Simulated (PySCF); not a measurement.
Isomers of C5H10S. Theory: PBE0-D3(BJ)/def2-SVP geometry optimisation, gas phase in PySCF. Energies are electronic, without zero-point or thermal terms, for one conformer each. No frequencies were run at this level. Point groups hold within 0.08 Å.

**Question.** Rank from lowest to highest electronic energy at this level (kJ/mol).
A. `[CH3:1][S:2][CH:3]1[CH2:4][CH2:5][CH2:6]1` with C1–S2–C3–C4 -72°, S2–C3–C4–C5 -137°, C3–C4–C5–C6 18°, C4–C5–C6–C3 -19°, S2–C3–C6–C5 142°
B. `[SH:1][CH:2]1[CH2:3][CH2:4][CH2:5][CH2:6]1` with H–S1–C2–C3 -58°, S1–C2–C3–C4 83°, C2–C3–C4–C5 24°, C3–C4–C5–C6 0°, C4–C5–C6–C2 -25°
C. `[CH3:1][CH2:2][C@@H:3]1[CH2:4][C@@H:5]1[SH:6]` with C1–C2–C3–C4 -83°, C4–C5–S6–H -146°
D. `[CH3:1][CH2:2][S:3][CH:4]1[CH2:5][CH2:6]1` with C1–C2–S3–C4 68°, C2–S3–C4–C5 71°
E. `[CH2:1]=[CH:2][S:3][CH2:4][CH2:5][CH3:6]` with C1–C2–S3–C4 3°, C2–S3–C4–C5 78°, S3–C4–C5–C6 65°
F. `[CH3:1][CH2:2]/[CH:3]=[CH:4]\[S:5][CH3:6]` with C1–C2–C3–C4 -129°, C3–C4–S5–C6 153°
G. `[SH:1][CH2:2][CH2:3][CH:4]1[CH2:5][CH2:6]1` with H–S1–C2–C3 -65°, S1–C2–C3–C4 67°, C2–C3–C4–C5 -161°
H. `[CH3:1][CH2:2][CH2:3][C:4]([CH3:5])=[S:6]` with C1–C2–C3–C4 -177°, C2–C3–C4–C5 -75°
I. `[CH3:1][CH2:2][C@@H:3]1[CH2:4][C@H:5]1[SH:6]` with C1–C2–C3–C4 153°, C4–C5–S6–H 142°

**Answer.** B (0.0), H (52.0), I (81.9), C (82.6), F (83.6), E (85.9), G (88.0), A (88.4), D (95.7).

As drawn, the lowest has an S–H bond, which the highest lacks; the highest has a three-membered ring, which the lowest lacks. Neighbours about 10 kJ/mol apart or less (CC[C@@H]1C[C@H]1S and CC[C@@H]1C[C@@H]1S; CC[C@@H]1C[C@@H]1S and CC/C=C\SC; CC/C=C\SC and C=CSCCC; C=CSCCC and SCCC1CC1; others) can change places with a better method, another conformer or zero-point energy. CC[C@@H]1C[C@H]1S and CC[C@@H]1C[C@@H]1S are stereoisomers, 0.7 kJ/mol apart in the conformers taken.

```
            SMILES      E (Eh)  E rel (kJ/mol)  dipole (D)  point group     A, B, C (MHz)
          SC1CCCC1  -594.11685             0.0        1.76           Cs  4597, 2215, 2008
         CCCC(C)=S  -594.09705            52.0        2.84           C1  5088, 1461, 1231
 CC[C@@H]1C[C@H]1S  -594.08566            81.9        1.72           C1  5226, 1588, 1307
CC[C@@H]1C[C@@H]1S  -594.08538            82.6        1.47           C1  5387, 1643, 1412
         CC/C=C\SC  -594.08500            83.6        1.19           C1  7439, 1225, 1176
           C=CSCCC  -594.08412            85.9        1.19           C1  4450, 1814, 1541
          SCCC1CC1  -594.08335            88.0        1.65           C1  5757, 1609, 1352
          CSC1CCC1  -594.08320            88.4        1.55           C1  6590, 1772, 1520
          CCSC1CC1  -594.08041            95.7        1.57           C1  5477, 1788, 1560
```

Timing: 9 timed runs behind this (PBE0-D3(BJ)/def2-SVP geometry optimisation; inputs of 16 atoms) took 20 s to 2.2 min of wall time each (median 44 s), on one thread of various AMD EPYC and Intel Xeon processors (where recorded). Some hosts were shared, so the times are rough.
